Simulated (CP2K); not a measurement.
# SiH4S (Si(SH)H3) at GFN2-xTB

Aim: the energy difference between two shapes of SiH4S (Si(SH)H3) at GFN2-xTB, from 2 runs. 

Program for the calculation: CP2K 2026.2.

4 further runs of the same task are left out: 1 that didn't finish, 3 set aside as unsound or not needed.

### 1 The structure to begin with

The species is SiH4S (6 atoms), meant as a singlet with charge 0. SMILES: `[H][Si]([H])([H])S`. The shape is that of a GFN2-xTB optimisation.

Bond lengths: Si1–S2 2.147 Å, S2–H3 1.325 Å, Si1–H4 1.452 Å, Si1–H5 1.457 Å, Si1–H6 1.458 Å. Angles: Si1–S2–H3 97.0°, S2–Si1–H4 103.2°, S2–Si1–H5 107.7°, S2–Si1–H6 107.7°, H4–Si1–H5 113.2°, H4–Si1–H6 113.1°, H5–Si1–H6 111.3°.

### 2 Energy and gradient at GFN2-xTB

molecule.inp

```
&GLOBAL
  PROJECT_NAME molecule
  RUN_TYPE ENERGY_FORCE
  PRINT_LEVEL MEDIUM
&END GLOBAL
&FORCE_EVAL
  METHOD Quickstep
  &DFT
    # Quickstep
    &QS
      METHOD XTB
      EPS_DEFAULT 1.0E-10
      &XTB
        GFN_TYPE TBLITE
        &TBLITE
          METHOD GFN2
        &END TBLITE
        CHECK_ATOMIC_CHARGES F
      &END XTB
    &END QS
    # no periodic images
    &POISSON
      PERIODIC NONE
      POISSON_SOLVER ANALYTIC
    &END POISSON
    # SCF settings
    &SCF
      SCF_GUESS ATOMIC
      EPS_SCF 1.0E-07
      MAX_SCF 150
      ADDED_MOS 2
      &DIAGONALIZATION
        ALGORITHM STANDARD
      &END DIAGONALIZATION
      &MIXING
        METHOD DIRECT_P_MIXING
        ALPHA 0.4
      &END MIXING
      &SMEAR ON
        METHOD FERMI_DIRAC
        ELECTRONIC_TEMPERATURE [K] 300
      &END SMEAR
    &END SCF
    # extra output
    &PRINT
      &MOMENTS
        PERIODIC F
        REFERENCE COM
        MAX_MOMENT 1
      &END MOMENTS
      &MO ON
        ENERGIES T
        OCCUPATION_NUMBERS T
        NDIGITS 6
        &EACH
          QS_SCF 0
        &END EACH
        ADD_LAST NUMERIC
      &END MO
      &HIRSHFELD OFF
      &END HIRSHFELD
    &END PRINT
  &END DFT
  # atoms, cell and kinds
  &SUBSYS
    &CELL
      ABC 14.7 14.4 14.8
      PERIODIC NONE
    &END CELL
    &COORD
      UNIT bohr
      Si     0.3802318    -0.0274766    -1.0291071
      S      0.4794613     0.0374544     3.0263397
      H     -1.9970815     0.1132135     3.3925119
      H      3.0349191    -0.0390984    -1.7195563
      H     -0.9509669     2.2310107    -1.8711312
      H     -0.9465638    -2.3151035    -1.7990571
    &END COORD
    &TOPOLOGY
      &CENTER_COORDINATES
      &END CENTER_COORDINATES
    &END TOPOLOGY
  &END SUBSYS
  # extra output
  &PRINT
    &FORCES ON
    &END FORCES
  &END PRINT
&END FORCE_EVAL
```

The run is started by

```console
$ OMP_NUM_THREADS=1 cp2k.psmp molecule.inp > molecule.out
```

The program printed:

```text
CP2K| version string:                                       CP2K version 2026.2
[...]
 GLOBAL| Method name                                                        CP2K
[...]
 GLOBAL| Run type                                                   ENERGY_FORCE
[...]
                             - Atoms:                                          6
[...]
                             - Spherical basis functions:                     22
[...]
 Number of electrons:                                                         14
[...]
  *** SCF run converged in    19 steps ***
[...]
  Fermi energy:                                                -0.24462980660641
[...]
 TB_DIPOLE| Moment [Debye]         -1.05625791      -0.00360972      -1.92700805
 TB_DIPOLE| Derivative [a.u.]       0.00000000       0.00000000       0.00000000
[...]
 ENERGY| Total FORCE_EVAL ( QS ) energy [hartree]             -7.038804897230255
 FORCES| Atomic forces [hartree/bohr]
 FORCES|   Atom     x               y               z               |f|
 FORCES|      1  2.23594704E-04 -1.90107010E-04 -5.47979585E-05   2.98560016E-04
 FORCES|      2 -3.47164874E-04  1.03772751E-04  1.23339308E-04   3.82759479E-04
 FORCES|      3  3.67157376E-04 -5.82325019E-05 -1.02283511E-04   3.85561253E-04
 FORCES|      4 -2.56228077E-04  2.26052428E-05  4.30530520E-05   2.60801438E-04
 FORCES|      5  9.63241466E-06 -8.60351697E-06  8.81040745E-06   1.56341676E-05
 FORCES|      6  3.00845641E-06  1.30565034E-04 -1.81212979E-05   1.31850902E-04
 FORCES| Sum     1.38760937E-17  1.00288701E-18  2.51534904E-17
 FORCES| Total atomic force                                       2.87445619E-17
[...]
```

Run time: 0.28 s. Hardware: 1 thread of Arm Neoverse V1, shared host.

### 3 The distorted shape, same level

job.inp

```
&GLOBAL
   PROJECT_NAME job
   RUN_TYPE ENERGY_FORCE
   PRINT_LEVEL MEDIUM
&END
&FORCE_EVAL
   METHOD Quickstep
   &DFT
      # Quickstep
      &QS
         METHOD XTB
         EPS_DEFAULT 1.0E-10
         &XTB
            GFN_TYPE TBLITE
            &TBLITE
               METHOD GFN2
            &END
            CHECK_ATOMIC_CHARGES F
         &END
      &END
      # cluster boundary conditions
      &POISSON
         PERIODIC NONE
         POISSON_SOLVER ANALYTIC
      &END
      &SCF
         SCF_GUESS ATOMIC
         EPS_SCF 1.0E-07
         MAX_SCF 150
         ADDED_MOS 2
         &DIAGONALIZATION
            ALGORITHM STANDARD
         &END
         &MIXING
            METHOD DIRECT_P_MIXING
            ALPHA 0.4
         &END
         &SMEAR ON
            METHOD FERMI_DIRAC
            ELECTRONIC_TEMPERATURE [K] 300
         &END
      &END
      &PRINT
         &MOMENTS
            PERIODIC F
            REFERENCE COM
            MAX_MOMENT 1
         &END
         &MO ON
            ENERGIES T
            OCCUPATION_NUMBERS T
            NDIGITS 6
            &EACH
               QS_SCF 0
            &END
            ADD_LAST NUMERIC
         &END
         &HIRSHFELD OFF
         &END
      &END
   &END
   &SUBSYS
      &CELL
         ABC 14.7 14.5 14.9
         PERIODIC NONE
      &END
      &COORD
         UNIT bohr
         Si     0.4253320    -0.1053220    -1.0496125
         S      0.5260109     0.1253777     2.9781800
         H     -2.0090963     0.1427064     3.5617558
         H      3.0141774    -0.0287767    -1.7742960
         H     -1.0211608     2.2231003    -1.8170832
         H     -0.9026995    -2.4173018    -1.8710575
      &END
      &TOPOLOGY
         &CENTER_COORDINATES
         &END
      &END
   &END
   # extra output
   &PRINT
      &FORCES ON
      &END
   &END
&END
```

The run is started by

```console
$ OMP_NUM_THREADS=1 cp2k.psmp job.inp > job.out
```

The program printed:

```text
CP2K| version string:                                       CP2K version 2026.2
[...]
 GLOBAL| Method name                                                        CP2K
[...]
 GLOBAL| Run type                                                   ENERGY_FORCE
[...]
                             - Atoms:                                          6
[...]
                             - Spherical basis functions:                     22
[...]
 Number of electrons:                                                         14
[...]
  *** SCF run converged in    21 steps ***
[...]
  Fermi energy:                                                -0.24256887227205
[...]
 TB_DIPOLE| Moment [Debye]         -0.90726515      -0.20488359      -1.76281168
 TB_DIPOLE| Derivative [a.u.]       0.00000000       0.00000000       0.00000000
[...]
 ENERGY| Total FORCE_EVAL ( QS ) energy [hartree]             -7.035950064538516
 FORCES| Atomic forces [hartree/bohr]
 FORCES|   Atom     x               y               z               |f|
 FORCES|      1 -2.53758564E-02  9.22377119E-03 -5.10009411E-03   2.74776819E-02
 FORCES|      2 -1.47527680E-02 -1.74823321E-03  1.03267148E-02   1.80925820E-02
 FORCES|      3  1.78879476E-02 -2.08922963E-04 -7.43350298E-03   1.93721265E-02
 FORCES|      4  1.12827643E-02 -1.28208956E-05 -2.47960266E-03   1.15520285E-02
 FORCES|      5  7.51821747E-03 -1.28084762E-02  1.67180004E-03   1.49457543E-02
 FORCES|      6  3.43969501E-03  5.55468209E-03  3.01468490E-03   7.19543743E-03
 FORCES| Sum    -1.02782366E-16  2.16840434E-17  1.38777878E-17
 FORCES| Total atomic force                                       1.05957565E-16
[...]
```

Wall time 0.28 s (1 thread of Arm Neoverse V1, shared host).

### 4 What came out

Level: GFN2-xTB.

```
                                                  quantity        value
                                 first shape: total energy  -7.03880 Eh
    first shape: dipole moment (from atomic charges alone)       2.20 D
                                  first shape: HOMO energy    -10.39 eV
                                  first shape: LUMO energy     -5.74 eV
                                first shape: HOMO–LUMO gap      4.65 eV
                     first shape: largest force on an atom   0.020 eV/Å
                             distorted shape: total energy  -7.03595 Eh
distorted shape: dipole moment (from atomic charges alone)       1.99 D
                              distorted shape: HOMO energy    -10.39 eV
                              distorted shape: LUMO energy     -5.69 eV
                            distorted shape: HOMO–LUMO gap      4.70 eV
                 distorted shape: largest force on an atom   1.413 eV/Å
                    energy change with the atoms displaced     0.078 eV
```

**Reading.** With the atoms displaced the energy rises by 0.08 eV (7.5 kJ/mol). The dipole (first shape) comes from point charges on the atoms alone, without atomic dipoles, so it is partial. The dipole (distorted shape) comes from point charges on the atoms alone, without atomic dipoles, so it is partial.
